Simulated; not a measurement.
# CH5FSi: molecular dynamics

The plan is to follow the molecule's vibrations and see whether its bonds hold. The start is relaxed first. Runs: 150 steps of 0.5 fs under a Langevin thermostat at 1500 K; 150 steps of 0.25 fs at constant energy, with velocities drawn for 1000 K. SMILES of the start: C[SiH2]F.

Program: an electronic-structure code. Level of theory: RKS B3LYP-D4/STO-3G. These are calculated values, not measurements.

## Step 1: The structure to begin with

Bond lengths: Si1–C2 1.870 Å, C2–H3 1.110 Å, C2–H4 1.110 Å, C2–H5 1.110 Å, Si1–H6 1.460 Å, Si1–H7 1.459 Å, Si1–F8 1.589 Å. Angles: Si1–C2–H3 109.5°, Si1–C2–H4 109.5°, Si1–C2–H5 109.5°, H3–C2–H4 109.4°, H3–C2–H5 109.4°, H4–C2–H5 109.4°, C2–Si1–H6 109.5°, C2–Si1–H7 109.5°, C2–Si1–F8 109.5°, H6–Si1–H7 109.5°, H6–Si1–F8 109.5°, H7–Si1–F8 109.5°.

Coordinates:

```xyz
8

Si    0.0000    0.0000    0.0000
C     0.0000    0.0000    1.8700
H    -0.9996   -0.3092    2.2405
H     0.7676   -0.7111    2.2405
H     0.2320    1.0203    2.2405
H     1.3768    0.0000   -0.4862
H    -0.6877    1.1914   -0.4862
F    -0.7489   -1.2974   -0.5295
```

## Step 2: Relaxing the start

input.yaml

```yaml
crystal:
  periodic: [false, false, false]
  atoms:
    - { symbol: Si, position_ang: [0.0, 0.0, 0.0] }
    - { symbol: C, position_ang: [0.0, 0.0, 1.87] }
    - { symbol: H, position_ang: [-0.9996, -0.3092, 2.2405] }
    - { symbol: H, position_ang: [0.7676, -0.7111, 2.2405] }
    - { symbol: H, position_ang: [0.232, 1.0203, 2.2405] }
    - { symbol: H, position_ang: [1.3768, 0.0, -0.4862] }
    - { symbol: H, position_ang: [-0.6877, 1.1914, -0.4862] }
    - { symbol: F, position_ang: [-0.7489, -1.2974, -0.5295] }
basis:
  gaussian: { orbitals: STO-3G }
hamiltonian:
  xc: b3lyp
  dispersion: d4
relax:
  f_tol: 0.02
  max_steps: 40
```

The run is started by

```sh
$ dft run input.yaml --threads 1 --pin off --max-ram 2048MiB --backend cpu --events-out ev --progress --plain --runs-dir out
```

Output, cut to the lines that bear on the results:

```text
Warning: RAYON_NUM_THREADS=1 ignored (pool sized by the plan → 1); use --threads N
[...]
Functional definition: B3LYP
[...]
331 factors; integrals over basis functions are off by at most 1.1e-5 eV
[...]
mean field -11569.94611385 eV, -425.1876772930 hartree, gradient 1.4e-5 eV, S^2 0.000000; 0 other end points of the search recorded, 0 dependent functions left out
[...]
reference -11569.94626619 eV, -425.1876828913 hartree; 17, 17 occupied and 7, 7 virtual orbitals, 331 factors
relax step   1: F+E_penalty+E_count = -11570.12345432 eV  Δ(F+E_penalty+E_count) = +0.000e0 eV  max|allowed force component| = 1.818e0 eV/Å  Δτ_max = 0.0000 Å  (19 SCF iters, accepted)
[...]
relax step   7: F+E_penalty+E_count = -11570.22045446 eV  Δ(F+E_penalty+E_count) = -2.079e-4 eV  max|allowed force component| = 4.677e-2 eV/Å  Δτ_max = 0.0412 Å  (21 SCF iters, accepted)
[...]
relax step   8: F+E_penalty+E_count = -11570.22056234 eV  Δ(F+E_penalty+E_count) = -1.079e-4 eV  max|allowed force component| = 1.062e-2 eV/Å  Δτ_max = 0.0049 Å  (18 SCF iters, accepted)
331 factors; integrals over basis functions are off by at most 1.4e-5 eV
[...]
mean field -11570.04464123 eV, -425.1912981074 hartree, gradient 1.2e-5 eV, S^2 0.000000; 1 other end points of the search recorded, 0 dependent functions left out
[...]
reference -11570.04479614 eV, -425.1913038001 hartree; 17, 17 occupied and 7, 7 virtual orbitals, 331 factors
Total energy: -11570.22071724 eV, -425.1977687814 hartree
Atom 0 at    -0.001720     0.004420    -0.008676 Å, force    -0.002116    -0.004343     0.002556 eV/Å
Atom 1 at     0.000998    -0.000183     1.869804 Å, force    -0.000474     0.000767    -0.003735 eV/Å
Atom 2 at    -1.013257    -0.103214     2.275642 Å, force     0.007253     0.000876    -0.001597 eV/Å
Atom 3 at     0.606781    -0.822040     2.271751 Å, force    -0.004446     0.005257    -0.001700 eV/Å
Atom 4 at     0.418739     0.939358     2.253979 Å, force    -0.002569    -0.007114    -0.002612 eV/Å
Atom 5 at     1.356789     0.153356    -0.496675 Å, force    -0.001839    -0.002604     0.001709 eV/Å
Atom 6 at    -0.791041     1.122535    -0.491046 Å, force    -0.001017    -0.003458     0.001706 eV/Å
Atom 7 at    -0.637089    -1.400232    -0.585180 Å, force     0.005208     0.010618     0.003673 eV/Å
Dipole moment:     0.045886     0.101312     0.070064 e Å
```

Wall time 11 s (1 thread of Arm Neoverse V1, shared host); peak memory 0.11 GiB.

Relaxation path:

```
step  energy from step 1 (eV)  largest force component (eV/Å)
   1                   0.0000                          1.8178
   2                  -0.0714                          1.0033
   3                  -0.0914                          0.1856
   4                  -0.0935                          0.3867
   5                  -0.0958                          0.1509
   6                  -0.0968                          0.0222
   7                  -0.0970                          0.0468
   8                  -0.0971                          0.0106
```

Step 1 is the start.

After: Bond lengths: Si1–C2 1.878 Å, C2–H3 1.097 Å, C2–H4 1.097 Å, C2–H5 1.098 Å, Si1–H6 1.451 Å, Si1–H7 1.451 Å, Si1–F8 1.646 Å. Angles: Si1–C2–H3 111.6°, Si1–C2–H4 111.7°, Si1–C2–H5 110.4°, H3–C2–H4 107.7°, H3–C2–H5 107.6°, H4–C2–H5 107.6°, C2–Si1–H6 109.6°, C2–Si1–H7 109.6°, C2–Si1–F8 110.4°, H6–Si1–H7 108.6°, H6–Si1–F8 109.3°, H7–Si1–F8 109.3°.

## Step 3: Run 1

150 steps of 0.5 fs under a Langevin thermostat at 1500 K, from the relaxed start. H is given a mass of 3.016 u.

input.yaml

```yaml
crystal:
  periodic: [false, false, false]
  atoms:
    - { symbol: Si, position_ang: [-0.00172, 0.00442, -0.008676] }
    - { symbol: C, position_ang: [0.000998, -0.000183, 1.869804] }
    - { symbol: H, position_ang: [-1.013257, -0.103214, 2.275642] }
    - { symbol: H, position_ang: [0.606781, -0.82204, 2.271751] }
    - { symbol: H, position_ang: [0.418739, 0.939358, 2.253979] }
    - { symbol: H, position_ang: [1.356789, 0.153356, -0.496675] }
    - { symbol: H, position_ang: [-0.791041, 1.122535, -0.491046] }
    - { symbol: F, position_ang: [-0.637089, -1.400232, -0.58518] }
basis:
  gaussian: { orbitals: STO-3G }
hamiltonian:
  xc: b3lyp
  dispersion: d4
md:
  timestep: 0.5
  n_steps: 150
  ensemble: nvt_langevin
  temperature: 1500.0
  initial_velocities: maxwell_boltzmann
  seed: 750056
  friction: 0.05
  masses: [{ species: H, mass: 3.016 }]
```

The run is started by

```sh
$ dft run input.yaml --threads 1 --pin off --max-ram 2048MiB --backend cpu --events-out ev --progress --plain --runs-dir out
```

Output, cut to the lines that bear on the results:

```text
Warning: RAYON_NUM_THREADS=1 ignored (pool sized by the plan → 1); use --threads N
[...]
[... 1 set-up line as earlier in the session ...]
[...]
330 factors; integrals over basis functions are off by at most 9.3e-6 eV
[...]
mean field -11570.04463273 eV, -425.1912977950 hartree, gradient 1.3e-5 eV, S^2 0.000000; 0 other end points of the search recorded, 0 dependent functions left out
[...]
reference -11570.04478813 eV, -425.1913035058 hartree; 17, 17 occupied and 7, 7 virtual orbitals, 330 factors
md step     0: t =     0.00 fs  T =  1312.5 K  F+E_penalty+E_count = -11570.22055383 eV  E_kin = 1.357230 eV  (19 SCF iters)
[...]
md step    18: t =     9.00 fs  T =  1286.6 K  F+E_penalty+E_count = -11569.49578296 eV  E_kin = 1.330458 eV  (24 SCF iters, 3 dispersion substeps)
[...]
md step    36: t =    18.00 fs  T =  1627.2 K  F+E_penalty+E_count = -11569.17430792 eV  E_kin = 1.682611 eV  (23 SCF iters, 3 dispersion substeps)
[...]
md step    54: t =    27.00 fs  T =  1351.6 K  F+E_penalty+E_count = -11569.03268976 eV  E_kin = 1.397655 eV  (23 SCF iters, 3 dispersion substeps)
[...]
md step    72: t =    36.00 fs  T =  1500.1 K  F+E_penalty+E_count = -11569.11548741 eV  E_kin = 1.551254 eV  (20 SCF iters, 3 dispersion substeps)
md step    73: t =    36.50 fs  T =  1329.1 K  F+E_penalty+E_count = -11569.17013362 eV  E_kin = 1.374390 eV  (23 SCF iters, 3 dispersion substeps)
md step    74: t =    37.00 fs  T =  1478.9 K  F+E_penalty+E_count = -11569.23887248 eV  E_kin = 1.529258 eV  (23 SCF iters, 3 dispersion substeps)
```

## Step 4: The output, continued: dynamics from the start

The log, continued, cut to the lines that bear on the results:

```text
md step    75: t =    37.50 fs  T =  1368.9 K  F+E_penalty+E_count = -11569.30219048 eV  E_kin = 1.415511 eV  (24 SCF iters, 3 dispersion substeps)
[...]
md step    94: t =    47.00 fs  T =  1434.0 K  F+E_penalty+E_count = -11569.58742378 eV  E_kin = 1.482847 eV  (24 SCF iters, 3 dispersion substeps)
[...]
md step   113: t =    56.50 fs  T =  1896.9 K  F+E_penalty+E_count = -11569.58826930 eV  E_kin = 1.961590 eV  (24 SCF iters, 3 dispersion substeps)
[...]
md step   132: t =    66.00 fs  T =  1036.9 K  F+E_penalty+E_count = -11569.00276808 eV  E_kin = 1.072284 eV  (23 SCF iters, 3 dispersion substeps)
[...]
md step   149: t =    74.50 fs  T =  1611.2 K  F+E_penalty+E_count = -11569.34202837 eV  E_kin = 1.666070 eV  (24 SCF iters, 3 dispersion substeps)
[...]
md step   150: t =    75.00 fs  T =  1719.4 K  F+E_penalty+E_count = -11569.22685134 eV  E_kin = 1.777999 eV  (21 SCF iters, 3 dispersion substeps)
Total energy: -11569.22700616 eV, -425.1612505726 hartree
Atom 0 at     0.144912    -0.320660    -0.046430 Å, force    -2.751826     2.109931    -1.558290 eV/Å
Atom 1 at    -0.187197    -0.242574     1.802064 Å, force    -0.218621    -6.186040     0.870044 eV/Å
Atom 2 at    -1.078736    -0.767336     2.221218 Å, force    -0.529078     0.307719    -1.678595 eV/Å
Atom 3 at     0.468819    -0.773436     2.538524 Å, force     1.040699     1.280698    -1.130641 eV/Å
Atom 4 at    -0.366728     0.710726     2.046263 Å, force    -0.133967     4.901608     1.590926 eV/Å
Atom 5 at     1.516126    -0.229114    -0.388423 Å, force     0.976196    -0.308056     0.011863 eV/Å
Atom 6 at    -0.505053     0.986754    -0.742848 Å, force     1.112058    -2.248725     1.485603 eV/Å
Atom 7 at    -0.624787    -1.587326    -0.793567 Å, force     0.504538     0.142864     0.409090 eV/Å
Dipole moment:     0.087042     0.013489     0.156601 e Å
```

Wall time 2.6 min (1 thread of Arm Neoverse V1, shared host); peak memory 0.079 GiB.

## Step 5: What the atoms did

One step in 8; energies are changes from step 0:

```
time (fs)  T (K)  potential energy change (meV/atom)
      0.0   1312                                 0.0
      4.0    953                                64.2
      8.0    992                                78.2
     12.0    939                               160.5
     16.0   1244                               147.8
     20.0   1854                               125.8
     24.0   2300                                96.3
     28.0   1084                               180.8
     32.0   1171                               164.5
     36.0   1500                               138.1
     40.0   1368                               106.0
     44.0    717                               165.7
     48.0   1759                                71.7
     52.0   1182                               125.8
     56.0   1692                                80.6
     60.0   1378                               104.9
     64.0   1477                                97.4
     68.0   1229                               144.8
     72.0   1700                                84.6
     75.0   1719                               124.2
```

time (fs), T (K) and a bar:
```
      0.0       1312 ########
      3.5       1037 
      6.5       1120 ##
     10.0       1102 ##
     13.0       1054 
     16.5       1376 ##########
     19.5       1782 ######################
     23.0       2050 ##############################
     26.0       1806 #######################
     29.5       1077 #
     32.5       1299 ########
     36.0       1500 ##############
     39.0       1465 #############
     42.5       1220 #####
     45.5       1057 #
     49.0       1807 #######################
     52.0       1182 ####
     55.5       1622 #################
     58.5       1380 ##########
     62.0       1574 ################
     65.0       1442 ############
     68.5       1471 #############
     71.5       1606 #################
     75.0       1719 ####################
```

## Step 6: Positions and forces

Extended XYZ, with forces in eV/Å:

```xyz
8
time_fs=9.5 T=1187 dE=0.8061
Si   -0.013   -0.077    0.001    2.229    3.916    0.931
C     0.060   -0.042    1.870   -0.016   -1.601   -0.980
H    -1.015   -0.144    2.032    0.054   -0.985    1.818
H     0.842   -0.737    2.359   -2.148    0.969   -0.667
H     0.263    0.965    2.128    0.700    1.507    0.570
H     1.377    0.202   -0.319   -0.099   -0.318   -0.805
H    -0.856    1.009   -0.519    0.409    0.048    0.485
F    -0.673   -1.324   -0.647   -1.130   -3.536   -1.351
8
time_fs=19.0 T=1871 dE=1.0112
Si    0.046   -0.119    0.025   -1.836    1.212   -2.308
C     0.064   -0.031    1.808   -1.986    5.382    2.877
H    -0.951   -0.224    2.155   -0.228   -0.767    0.527
H     0.768   -0.423    2.501    1.080   -1.353    0.321
H     0.096    1.171    2.113    0.231   -3.450   -1.386
H     1.329    0.219   -0.387    1.669   -0.353   -0.946
H    -0.762    1.018   -0.454    0.311   -0.181    0.482
F    -0.780   -1.340   -0.722    0.759   -0.489    0.434
8
time_fs=28.0 T=1084 dE=1.4468
Si    0.147   -0.072   -0.001   -3.616   -2.164   -0.824
C     0.049    0.071    1.932    0.586   -9.440   -1.221
H    -0.793   -0.576    2.372    0.333    2.688   -0.692
H     0.897   -0.450    2.453   -0.096    0.527   -0.911
H     0.250    1.033    1.997   -0.435    6.187    1.887
H     1.454   -0.066   -0.579    0.602    0.075    0.007
H    -0.627    1.118   -0.392    0.606   -0.277   -0.124
F    -0.780   -1.398   -0.785    2.022    2.405    1.877
8
time_fs=37.5 T=1369 dE=0.9184
Si    0.171   -0.098   -0.071   -0.892   -1.852    1.620
C     0.104   -0.063    1.956    1.186    3.526   -4.573
H    -0.774   -0.394    2.449   -1.574   -0.427    0.369
H     0.958   -0.623    2.332    0.516    0.622    0.483
H     0.146    1.134    1.929    0.467   -3.134    1.642
H     1.545   -0.299   -0.547   -0.266    0.439    0.265
H    -0.360    1.228   -0.434    0.132   -0.642   -0.305
F    -0.657   -1.431   -0.716    0.431    1.467    0.499
8
time_fs=47.0 T=1434 dE=0.6331
Si    0.153   -0.163   -0.102    4.114    0.060    2.595
C     0.141   -0.095    1.800   -1.574    0.327    1.140
H    -0.769   -0.329    2.415    0.203   -0.714   -1.338
H     0.932   -0.704    2.264    0.227    0.516   -0.141
H     0.190    0.970    2.092    1.212   -0.140   -0.233
H     1.614   -0.326   -0.464   -1.253    0.354    0.263
H    -0.208    1.116   -0.475   -1.073    1.531   -1.090
F    -0.525   -1.447   -0.707   -1.858   -1.934   -1.196
8
time_fs=56.0 T=1692 dE=0.6444
Si    0.149   -0.217   -0.096   -0.088    4.466   -0.958
C     0.098   -0.150    1.747   -1.688   -2.010    2.649
H    -0.849   -0.711    2.170    1.877    1.551   -0.899
H     0.944   -0.648    2.285   -0.349    0.142   -0.867
H     0.110    0.873    2.138   -0.381    0.185   -0.135
H     1.510   -0.159   -0.461    1.106   -0.320   -0.370
H    -0.372    1.197   -0.709    0.419   -2.804    1.139
F    -0.539   -1.513   -0.728   -0.896   -1.210   -0.559
8
time_fs=65.5 T=1221 dE=1.1393
Si    0.121   -0.234   -0.051    2.675   -2.354   -1.627
C    -0.071   -0.316    1.773    5.200    7.216    1.175
H    -0.921   -0.790    2.051   -3.571   -1.759    1.709
H     0.837   -0.572    2.415   -1.335   -0.586   -1.301
H    -0.090    0.928    2.042   -0.816   -4.237   -0.542
H     1.571   -0.115   -0.468   -1.146   -0.373    0.637
H    -0.417    0.857   -0.693   -1.255    1.915   -0.400
F    -0.566   -1.550   -0.795    0.249    0.178    0.349
8
time_fs=75.0 T=1719 dE=0.9937
Si    0.145   -0.321   -0.046   -2.752    2.110   -1.558
C    -0.187   -0.243    1.802   -0.219   -6.186    0.870
H    -1.079   -0.767    2.221   -0.529    0.308   -1.679
H     0.469   -0.773    2.538    1.041    1.281   -1.131
H    -0.367    0.711    2.046   -0.134    4.902    1.591
H     1.516   -0.229   -0.388    0.976   -0.308    0.012
H    -0.505    0.987   -0.743    1.112   -2.249    1.486
F    -0.625   -1.587   -0.794    0.504    0.143    0.409
```

Reading of run 1. Against a set 1500 K the second half averages 1373 K with a spread of 249 K. No bond forms or breaks.

## Step 7: Run 2

150 steps of 0.25 fs at constant energy, with velocities drawn for 1000 K, starting from the last frame of an earlier run, with new velocities.

input.yaml

```yaml
crystal:
  periodic: [false, false, false]
  atoms:
    - { symbol: Si, position_ang: [0.144912, -0.32066, -0.04643] }
    - { symbol: C, position_ang: [-0.187197, -0.242574, 1.802064] }
    - { symbol: H, position_ang: [-1.078736, -0.767336, 2.221218] }
    - { symbol: H, position_ang: [0.468819, -0.773436, 2.538524] }
    - { symbol: H, position_ang: [-0.366728, 0.710726, 2.046263] }
    - { symbol: H, position_ang: [1.516126, -0.229114, -0.388423] }
    - { symbol: H, position_ang: [-0.505053, 0.986754, -0.742848] }
    - { symbol: F, position_ang: [-0.624787, -1.587326, -0.793567] }
basis:
  gaussian: { orbitals: STO-3G }
hamiltonian:
  xc: b3lyp
  dispersion: d4
md:
  timestep: 0.25
  n_steps: 150
  ensemble: nve
  temperature: 1000.0
  initial_velocities: maxwell_boltzmann
  seed: 980520
```

The run is started by

```sh
$ dft run input.yaml --threads 1 --pin off --max-ram 2048MiB --backend cpu --events-out ev --progress --plain --runs-dir out
```

Output, cut to the lines that bear on the results:

```text
Warning: RAYON_NUM_THREADS=1 ignored (pool sized by the plan → 1); use --threads N
[...]
[... 1 set-up line as earlier in the session ...]
[...]
329 factors; integrals over basis functions are off by at most 1.1e-5 eV
[...]
mean field -11569.05034586 eV, -425.1547584264 hartree, gradient 3.9e-5 eV, S^2 0.000000; 0 other end points of the search recorded, 0 dependent functions left out
[...]
reference -11569.05050042 eV, -425.1547641065 hartree; 17, 17 occupied and 7, 7 virtual orbitals, 329 factors
md step     0: t =     0.00 fs  T =  1000.0 K  F+E_penalty+E_count = -11569.22684601 eV  E_kin = 0.775560 eV  conserved = -11568.45128602 eV  (19 SCF iters)
[...]
md step    19: t =     4.75 fs  T =  1138.6 K  F+E_penalty+E_count = -11569.33462192 eV  E_kin = 0.883081 eV  conserved = -11568.45154060 eV  (24 SCF iters, 3 dispersion substeps)
[...]
md step    38: t =     9.50 fs  T =  1166.1 K  F+E_penalty+E_count = -11569.35748973 eV  E_kin = 0.904410 eV  conserved = -11568.45307934 eV  (23 SCF iters)
[...]
md step    57: t =    14.25 fs  T =  1135.9 K  F+E_penalty+E_count = -11569.33217812 eV  E_kin = 0.880978 eV  conserved = -11568.45119985 eV  (24 SCF iters)
[...]
md step    76: t =    19.00 fs  T =  1318.8 K  F+E_penalty+E_count = -11569.47545484 eV  E_kin = 1.022779 eV  conserved = -11568.45267563 eV  (23 SCF iters, 3 dispersion substeps)
md step    77: t =    19.25 fs  T =  1205.6 K  F+E_penalty+E_count = -11569.38730466 eV  E_kin = 0.934998 eV  conserved = -11568.45230618 eV  (23 SCF iters, 3 dispersion substeps)
```

## Step 8: More of the same log: dynamics from the last frame of an earlier run

The log, continued, cut to the lines that bear on the results:

```text
md step    78: t =    19.50 fs  T =  1082.6 K  F+E_penalty+E_count = -11569.29135636 eV  E_kin = 0.839607 eV  conserved = -11568.45174923 eV  (23 SCF iters, 3 dispersion substeps)
[...]
md step    96: t =    24.00 fs  T =  1199.5 K  F+E_penalty+E_count = -11569.38134322 eV  E_kin = 0.930293 eV  conserved = -11568.45105006 eV  (24 SCF iters, 3 dispersion substeps)
[...]
md step   114: t =    28.50 fs  T =  1303.6 K  F+E_penalty+E_count = -11569.46348895 eV  E_kin = 1.011021 eV  conserved = -11568.45246830 eV  (25 SCF iters, 3 dispersion substeps)
[...]
md step   132: t =    33.00 fs  T =  1036.7 K  F+E_penalty+E_count = -11569.25615642 eV  E_kin = 0.804023 eV  conserved = -11568.45213388 eV  (23 SCF iters, 3 dispersion substeps)
[...]
Total energy: -11569.44061489 eV, -425.1691005487 hartree
Atom 0 at     0.123403    -0.261149    -0.100063 Å, force    -1.988029     2.081293     0.509622 eV/Å
Atom 1 at    -0.217809    -0.319499     1.780992 Å, force    -1.051700     0.418309     1.044967 eV/Å
Atom 2 at    -1.291474    -0.671568     1.963721 Å, force     1.394327     0.470550    -0.350795 eV/Å
Atom 3 at     0.441447    -1.145897     2.246837 Å, force    -0.824184     1.916354    -0.415955 eV/Å
Atom 4 at    -0.164893     0.735475     2.297993 Å, force     0.473070    -2.514625    -0.880739 eV/Å
Atom 5 at     1.447768    -0.359736    -0.329262 Å, force     3.201221    -0.665482    -0.249193 eV/Å
Atom 6 at    -0.067363     1.104039    -0.800503 Å, force    -0.758307    -1.759632     0.899516 eV/Å
Atom 7 at    -0.591202    -1.612592    -0.685258 Å, force    -0.446397     0.053234    -0.557423 eV/Å
Dipole moment:    -0.030082     0.089377     0.049603 e Å
```

Run time: 2.6 min. Hardware: 1 thread of Arm Neoverse V1, shared host; peak memory 0.078 GiB.

(Continued in part 2 of 2.)
